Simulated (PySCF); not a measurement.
PySCF job for CH2, SMILES [CH2] (connectivity only; charge and spin as stated), charge +1, multiplicity 2, r2SCAN/def2-TZVPD. Geometry: PBE-D3(BJ)/def2-TZVPD, linear (D∞h). This is not the minimum: ground-state CH2+ is bent, and the linear form (²Πu, a Renner–Teller case) is the top of its barrier to linearity. The isomer is the one that the SMILES or the coordinates give; other isomers of the formula were not compared.

```python
import numpy as np
from pyscf import gto, scf, dft, lo
from pyscf.data import radii
from pyscf.prop.polarizability import uks as pol

mol = gto.M(
    atom='''
    C     0.00000000    0.00000000    0.00000000
    H     0.00000000    0.00000000   -1.10162871
    H     0.00000000    0.00000000    1.10162871
    ''',
    basis='def2-TZVPD',
    charge=1,
    spin=1,
    max_memory=1600,
    verbose=4,
)
mf = dft.UKS(mol, xc='r2scan').density_fit(auxbasis='def2-universal-jkfit')
mf.grids.level = 4
mf.conv_tol = 1e-10
mf.max_cycle = 100
mf.kernel()
fine, coarse = mf.grids, dft.Grids(mol).set(level=1).build(with_non0tab=True)
for _ in range(3):  # follow internal instabilities
    mf.grids = coarse
    mo, _, stable, _ = mf.stability(return_status=True, nroots=4)
    mf.grids = fine
    if stable:
        break
    mf.kernel(mf.make_rdm1(mo, mf.mo_occ))
mf.analyze()

# [left out here: the lines that compute and print the populations, bond orders and multipoles]
```

Log of the run:

```
PySCF version 2.14.0

[INPUT] verbose = 4
[INPUT] num. atoms = 3
[INPUT] num. electrons = 7
[INPUT] charge = 1
[INPUT] spin (= nelec alpha-beta = 2S) = 1
[INPUT] symmetry False subgroup None
[INPUT] Mole.unit = angstrom
[INPUT] Symbol           X                Y                Z      unit          X                Y                Z       unit  Magmom
[INPUT]  1 C      0.000000000000   0.000000000000   0.000000000000 AA    0.000000000000   0.000000000000   0.000000000000 Bohr   0.0
[INPUT]  2 H      0.000000000000   0.000000000000  -1.101628710000 AA    0.000000000000   0.000000000000  -2.081776552858 Bohr   0.0
[INPUT]  3 H      0.000000000000   0.000000000000   1.101628710000 AA    0.000000000000   0.000000000000   2.081776552858 Bohr   0.0

nuclear repulsion = 6.00448688061153
number of shells = 23
number of NR pGTOs = 74
number of NR cGTOs = 55
basis = def2-TZVPD
ecp = {}


[settings echo left out]
init E= -38.982916496821

WARN: alpha nocc = 4  HOMO -0.190482207440506 >= LUMO -0.190482207440489

  beta  nocc = 3  HOMO = -0.467621126252336  LUMO = -0.190482207440508

WARN: HOMO -0.190482207440506 >= LUMO -0.190482207440508

cycle= 1 E= -38.7126724139549  delta_E= 0.27  |g|= 0.222  |ddm|= 0.766
  alpha nocc = 4  HOMO = -0.686573401479713  LUMO = -0.53613682913463
  beta  nocc = 3  HOMO = -0.87493808816151  LUMO = -0.599133615879179
  HOMO = -0.68657340148  LUMO = -0.599133615879  gap/eV = 2.37936
cycle= 2 E= -38.7371459116278  delta_E= -0.0245  |g|= 0.163  |ddm|= 0.356
  alpha nocc = 4  HOMO = -0.608895099707009  LUMO = -0.44824162255091
  beta  nocc = 3  HOMO = -0.813097760436392  LUMO = -0.518262762286088
  HOMO = -0.608895099707  LUMO = -0.518262762286  gap/eV = 2.46623
cycle= 3 E= -38.7507913465935  delta_E= -0.0136  |g|= 0.0117  |ddm|= 0.132
  alpha nocc = 4  HOMO = -0.606062816102032  LUMO = -0.432114067770577
  beta  nocc = 3  HOMO = -0.803694435669694  LUMO = -0.508873883893326
  HOMO = -0.606062816102  LUMO = -0.508873883893  gap/eV = 2.64465
cycle= 4 E= -38.7509084127092  delta_E= -0.000117  |g|= 0.00238  |ddm|= 0.0137
  alpha nocc = 4  HOMO = -0.607282031345978  LUMO = -0.43194912481701
  beta  nocc = 3  HOMO = -0.805240737337577  LUMO = -0.509454708819728
  HOMO = -0.607282031346  LUMO = -0.50945470882  gap/eV = 2.66202
cycle= 5 E= -38.7509145584079  delta_E= -6.15e-06  |g|= 0.000558  |ddm|= 0.00441
  alpha nocc = 4  HOMO = -0.607435106113247  LUMO = -0.431862748145917
  beta  nocc = 3  HOMO = -0.805248174213595  LUMO = -0.509334328253196
  HOMO = -0.607435106113  LUMO = -0.509334328253  gap/eV = 2.66946
cycle= 6 E= -38.7509149454878  delta_E= -3.87e-07  |g|= 9.33e-05  |ddm|= 0.00129
  alpha nocc = 4  HOMO = -0.607402238369737  LUMO = -0.431831895554851
  beta  nocc = 3  HOMO = -0.80522965240765  LUMO = -0.509281752984208
  HOMO = -0.60740223837  LUMO = -0.509281752984  gap/eV = 2.66999
cycle= 7 E= -38.7509149533659  delta_E= -7.88e-09  |g|= 8.45e-06  |ddm|= 0.000138
  alpha nocc = 4  HOMO = -0.607405042155818  LUMO = -0.431833066564721
  beta  nocc = 3  HOMO = -0.805228836180412  LUMO = -0.509282483800668
  HOMO = -0.607405042156  LUMO = -0.509282483801  gap/eV = 2.67005
cycle= 8 E= -38.7509149534214  delta_E= -5.55e-11  |g|= 7.71e-07  |ddm|= 2.08e-05
  alpha nocc = 4  HOMO = -0.607405178597613  LUMO = -0.431833139041615
  beta  nocc = 3  HOMO = -0.80522902259035  LUMO = -0.509282749094247
  HOMO = -0.607405178598  LUMO = -0.509282749094  gap/eV = 2.67005
Extra cycle  E= -38.7509149534226  delta_E= -1.22e-12  |g|= 3.88e-07  |ddm|= 5.29e-06
converged SCF energy = -38.7509149534226  <S^2> = 0.75765315  2S+1 = 2.0076386
tot grids = 10128
uhf_internal: lowest eigs of H = [0.00067553 0.33948495 0.49273367 0.579106  ]
<class 'pyscf.df.df_jk.DFUKS'> wavefunction is stable in the internal stability analysis
**** SCF Summaries ****
Total Energy =                         -38.750914953422644
Nuclear Repulsion Energy =               6.004486880611528
One-electron Energy =                  -60.472714297100460
Two-electron Energy =                   15.717312463066282
Two-electron Coulomb Energy =           21.437603970496603
DFT Exchange-Correlation Energy =       -5.720291507430321
HOMO-LUMO gap [eV] =                     2.670047306436336
**** MO energy ****
                             alpha | beta                alpha | beta
MO #1   energy= -10.548224170372   | -10.527654125385   occ= 1 | 1
MO #2   energy= -1.01424241862134  | -0.956147342020795 occ= 1 | 1
MO #3   energy= -0.815461015049898 | -0.80522902259035  occ= 1 | 1
MO #4   energy= -0.607405178597613 | -0.509282749094247 occ= 1 | 0
MO #5   energy= -0.537107129362944 | -0.431833139041615 occ= 0 | 0
MO #6   energy= -0.257585363430781 | -0.232888477333134 occ= 0 | 0
MO #7   energy= -0.128670390609312 | -0.0886757271154768 occ= 0 | 0
MO #8   energy= -0.108958613713241 | -0.0721809413176292 occ= 0 | 0
MO #9   energy= -0.0257254939658898 | 0.0234818327788847 occ= 0 | 0
MO #10  energy= -0.022770396159835 | 0.038133700643352  occ= 0 | 0
MO #11  energy= -0.0194679338978018 | 0.0431563772017806 occ= 0 | 0
MO #12  energy= -0.0156628033937727 | 0.0608464399826421 occ= 0 | 0
MO #13  energy= 0.0198925541686613 | 0.0612768588721132 occ= 0 | 0
MO #14  energy= 0.0245835694977194 | 0.0640689519471713 occ= 0 | 0
MO #15  energy= 0.0416599800424665 | 0.130077828995343  occ= 0 | 0
MO #16  energy= 0.0932842727736194 | 0.202219721702161  occ= 0 | 0
MO #17  energy= 0.117704919891299  | 0.226496433463005  occ= 0 | 0
MO #18  energy= 0.188329148018599  | 0.318565102235788  occ= 0 | 0
MO #19  energy= 0.19379516151867   | 0.3264022416767    occ= 0 | 0
MO #20  energy= 0.230438401664895  | 0.33365239697094   occ= 0 | 0
MO #21  energy= 0.264359437385175  | 0.437793228282863  occ= 0 | 0
MO #22  energy= 0.271085657793173  | 0.449181087400206  occ= 0 | 0
MO #23  energy= 0.406425552845036  | 0.461809573736216  occ= 0 | 0
MO #24  energy= 0.463190632776072  | 0.566058688836431  occ= 0 | 0
MO #25  energy= 0.502003528137351  | 0.573442099631949  occ= 0 | 0
MO #26  energy= 0.523080017258729  | 0.586671071757996  occ= 0 | 0
MO #27  energy= 0.52728984041438   | 0.59427275828695   occ= 0 | 0
MO #28  energy= 0.532504028297529  | 0.608007530886875  occ= 0 | 0
MO #29  energy= 0.552011911258578  | 0.608241788688977  occ= 0 | 0
MO #30  energy= 0.92046663092448   | 0.979591766551465  occ= 0 | 0
MO #31  energy= 1.02169172947261   | 1.07104434981428   occ= 0 | 0
MO #32  energy= 1.05009927740659   | 1.10732771772687   occ= 0 | 0
MO #33  energy= 1.37092617145433   | 1.418288888899     occ= 0 | 0
MO #34  energy= 1.41693223703426   | 1.42726426940797   occ= 0 | 0
MO #35  energy= 1.42519884856107   | 1.45547361751284   occ= 0 | 0
MO #36  energy= 1.50703335470109   | 1.56552044555272   occ= 0 | 0
MO #37  energy= 1.90606875637027   | 1.8839536841754    occ= 0 | 0
MO #38  energy= 1.92074751855509   | 1.90091763416679   occ= 0 | 0
MO #39  energy= 1.92600830590755   | 1.9244280806548    occ= 0 | 0
MO #40  energy= 2.28610992874642   | 2.33075685546521   occ= 0 | 0
MO #41  energy= 2.29263181402157   | 2.33234439763133   occ= 0 | 0
MO #42  energy= 2.31218571643814   | 2.39210964290193   occ= 0 | 0
MO #43  energy= 2.32862322235172   | 2.43921662591319   occ= 0 | 0
MO #44  energy= 2.38767855916186   | 2.44443866081029   occ= 0 | 0
MO #45  energy= 2.46700767882307   | 2.48348568844334   occ= 0 | 0
MO #46  energy= 2.67262330647121   | 2.65164541620463   occ= 0 | 0
MO #47  energy= 2.67408813865483   | 2.7060201945852    occ= 0 | 0
MO #48  energy= 2.6862858183333    | 2.75717317158709   occ= 0 | 0
MO #49  energy= 2.7075824079614    | 2.82144980466224   occ= 0 | 0
MO #50  energy= 2.71042462904093   | 2.82530257449551   occ= 0 | 0
MO #51  energy= 3.15783838297793   | 3.17539938300868   occ= 0 | 0
MO #52  energy= 3.17002838414028   | 3.20759008978538   occ= 0 | 0
MO #53  energy= 3.95192900921422   | 3.94861327727615   occ= 0 | 0
MO #54  energy= 4.58918516161353   | 4.59661297665783   occ= 0 | 0
MO #55  energy= 21.549229349643    | 21.5461184146427   occ= 0 | 0

To work with the spin densities directly, `use mulliken_meta_spin()` only printing them here.

 ** Mulliken spin pop alpha/beta on meta-lowdin orthogonal AOs **
 ** Mulliken Spin Density (per AO)  **
spin_pop of  0 C 1s       -0.00002
spin_pop of  0 C 2s        0.06509
spin_pop of  0 C 3s       -0.00048
spin_pop of  0 C 4s       -0.00015
spin_pop of  0 C 5s       -0.00000
spin_pop of  0 C 6s       -0.00000
spin_pop of  0 C 2px       0.21638
spin_pop of  0 C 2py       0.78171
spin_pop of  0 C 2pz       0.02399
spin_pop of  0 C 3px       0.00017
spin_pop of  0 C 3py       0.00062
spin_pop of  0 C 3pz      -0.00018
spin_pop of  0 C 4px       0.00001
spin_pop of  0 C 4py       0.00004
spin_pop of  0 C 4pz       0.00014
spin_pop of  0 C 3dxy     -0.00017
spin_pop of  0 C 3dyz      0.00000
spin_pop of  0 C 3dz^2    -0.00176
spin_pop of  0 C 3dxz      0.00000
spin_pop of  0 C 3dx2-y2   -0.00008
spin_pop of  0 C 4dxy     -0.00000
spin_pop of  0 C 4dyz      0.00000
spin_pop of  0 C 4dz^2    -0.00013
spin_pop of  0 C 4dxz      0.00000
spin_pop of  0 C 4dx2-y2   -0.00000
spin_pop of  0 C 5dxy     -0.00000
spin_pop of  0 C 5dyz      0.00000
spin_pop of  0 C 5dz^2    -0.00006
spin_pop of  0 C 5dxz      0.00000
spin_pop of  0 C 5dx2-y2   -0.00000
spin_pop of  0 C 4f-3      0.00000
spin_pop of  0 C 4f-2     -0.00002
spin_pop of  0 C 4f-1      0.00011
spin_pop of  0 C 4f+0     -0.00043
spin_pop of  0 C 4f+1      0.00003
spin_pop of  0 C 4f+2     -0.00001
spin_pop of  0 C 4f+3      0.00000
spin_pop of  1 H 1s       -0.04205
spin_pop of  1 H 2s       -0.00052
spin_pop of  1 H 3s        0.00011
spin_pop of  1 H 2px       0.00002
spin_pop of  1 H 2py       0.00007
spin_pop of  1 H 2pz      -0.00021
spin_pop of  1 H 3px       0.00008
spin_pop of  1 H 3py       0.00030
spin_pop of  1 H 3pz      -0.00017
spin_pop of  2 H 1s       -0.04205
spin_pop of  2 H 2s       -0.00052
spin_pop of  2 H 3s        0.00011
spin_pop of  2 H 2px       0.00002
spin_pop of  2 H 2py       0.00007
spin_pop of  2 H 2pz      -0.00021
spin_pop of  2 H 3px       0.00008
spin_pop of  2 H 3py       0.00030
spin_pop of  2 H 3pz      -0.00017
 ** Mulliken Spin Density (per atom)  **
spin density of  0 C =      1.08477
spin density of  1 H =     -0.04238
spin density of  2 H =     -0.04238
 ** Mulliken pop alpha/beta on meta-lowdin orthogonal AOs **
 ** Mulliken pop       alpha | beta **
pop of  0 C 1s        0.99995 | 0.99997
pop of  0 C 2s        0.68284 | 0.61775
pop of  0 C 3s        0.00391 | 0.00439
pop of  0 C 4s        0.00039 | 0.00054
pop of  0 C 5s        0.00001 | 0.00001
pop of  0 C 6s        0.00002 | 0.00002
pop of  0 C 2px       0.21638 | 0.00000
pop of  0 C 2py       0.78171 | 0.00000
pop of  0 C 2pz       0.64042 | 0.61643
pop of  0 C 3px       0.00017 | 0.00000
pop of  0 C 3py       0.00062 | 0.00000
pop of  0 C 3pz       0.00513 | 0.00531
pop of  0 C 4px       0.00001 | 0.00000
pop of  0 C 4py       0.00004 | 0.00000
pop of  0 C 4pz       0.00150 | 0.00136
pop of  0 C 3dxy      0.00025 | 0.00042
pop of  0 C 3dyz      0.00000 | 0.00000
pop of  0 C 3dz^2     0.00168 | 0.00344
pop of  0 C 3dxz      0.00000 | 0.00000
pop of  0 C 3dx2-y2    0.00012 | 0.00020
pop of  0 C 4dxy      0.00000 | 0.00000
pop of  0 C 4dyz      0.00000 | 0.00000
pop of  0 C 4dz^2     0.00002 | 0.00015
pop of  0 C 4dxz      0.00000 | 0.00000
pop of  0 C 4dx2-y2    0.00000 | 0.00000
pop of  0 C 5dxy      0.00000 | 0.00000
pop of  0 C 5dyz      0.00000 | 0.00000
pop of  0 C 5dz^2     0.00028 | 0.00034
pop of  0 C 5dxz      0.00000 | 0.00000
pop of  0 C 5dx2-y2    0.00000 | 0.00000
pop of  0 C 4f-3      0.00000 | 0.00000
pop of  0 C 4f-2      0.00001 | 0.00003
pop of  0 C 4f-1      0.00011 | 0.00000
pop of  0 C 4f+0      0.00173 | 0.00217
pop of  0 C 4f+1      0.00003 | 0.00000
pop of  0 C 4f+2      0.00000 | 0.00001
pop of  0 C 4f+3      0.00000 | 0.00000
pop of  1 H 1s        0.32012 | 0.36217
pop of  1 H 2s        0.00644 | 0.00697
pop of  1 H 3s        0.00297 | 0.00287
pop of  1 H 2px       0.00002 | 0.00000
pop of  1 H 2py       0.00007 | 0.00000
pop of  1 H 2pz       0.00073 | 0.00094
pop of  1 H 3px       0.00008 | 0.00000
pop of  1 H 3py       0.00030 | 0.00000
pop of  1 H 3pz       0.00061 | 0.00079
pop of  2 H 1s        0.32012 | 0.36217
pop of  2 H 2s        0.00644 | 0.00697
pop of  2 H 3s        0.00297 | 0.00287
pop of  2 H 2px       0.00002 | 0.00000
pop of  2 H 2py       0.00007 | 0.00000
pop of  2 H 2pz       0.00073 | 0.00094
pop of  2 H 3px       0.00008 | 0.00000
pop of  2 H 3py       0.00030 | 0.00000
pop of  2 H 3pz       0.00061 | 0.00079
In total             4.00000 | 3.00000
 [note: PySCF takes these on meta-Lowdin orbitals]
 ** Mulliken atomic charges   ( Nelec_alpha | Nelec_beta ) **
charge of  0C =      0.41015  (     3.33731      2.25254 )
charge of  1H =      0.29492  (     0.33135      0.37373 )
charge of  2H =      0.29492  (     0.33135      0.37373 )

WARN: System has nonzero charge 1; the dipole moment is origin-dependent.
Location of origin: [0. 0. 0.]

Dipole moment(X, Y, Z, Debye): -0.00000,  0.00000, -0.00000
Mulliken charges [0.321  0.3395 0.3395] spin [ 1.1148 -0.0574 -0.0574]
lowdin charges [0.7807 0.1096 0.1096] spin [0.9464 0.0268 0.0268]
meta_lowdin charges [0.4102 0.2949 0.2949] spin [ 1.0848 -0.0424 -0.0424]
bond order C1-H2: Mayer 0.859, Wiberg (Lowdin) 1.062
bond order C1-H3: Mayer 0.859, Wiberg (Lowdin) 1.062
bond order H2-H3: Mayer 0.033, Wiberg (Lowdin) 0.134
dipole / D [-0.  0. -0.] traceless quadrupole (Buckingham) / D A [[-1.1736  1.0025 -0.    ]
 [ 1.0025 -2.5517  0.    ]
 [-0.      0.      3.7253]]
ESP charges [0.3514 0.3243 0.3243]
Isotropic polarizability 7.96324561717
Polarizability anisotropy 2.7276895655
```

Self-consistency was reached. The unpaired electron sits in one of the two degenerate π orbitals, pointing in an arbitrary direction in the xy plane, so the density and the quadrupole tensor lack cylindrical symmetry. The printed polarizability anisotropy uses only the diagonal elements of the tensor.

Cost: very roughly 12 core-seconds.
